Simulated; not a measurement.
Input file for the program: R-CCSD(T)/aug-cc-pV(T+d)Z on CH2F2 (SMILES FCF). Files ending in .json are basis or fitting sets from the Basis Set Exchange.

Input:
```yaml
crystal:
  periodic: [false, false, false]
  atoms:
    - {symbol: F, position_ang: [0.35384288, -0.76144484, 3.35332530]}
    - {symbol: C, position_ang: [-0.46430787, 0.13831129, 3.97189869]}
    - {symbol: F, position_ang: [0.11999818, 1.36546091, 3.90791212]}
    - {symbol: H, position_ang: [-0.56564619, -0.14916661, 5.01949680]}
    - {symbol: H, position_ang: [-1.41258881, 0.17222954, 3.43423666]}
basis:
  gaussian:
    orbitals: aug-cc-pV_T+d_Z.json
magnetization: {spin_polarized: false}
correlation: {method: ccsd_t, electrons: outside_noble_gas}
scf: {lower_state_search: off}
```

What total energy does the run end on?

-238.7210 hartree (reference determinant -237.9985, T1 diagnostic 0.012).

How many basis functions does it have, and what does it roughly cost on one machine?

184 functions; around 70 core-seconds (rough).
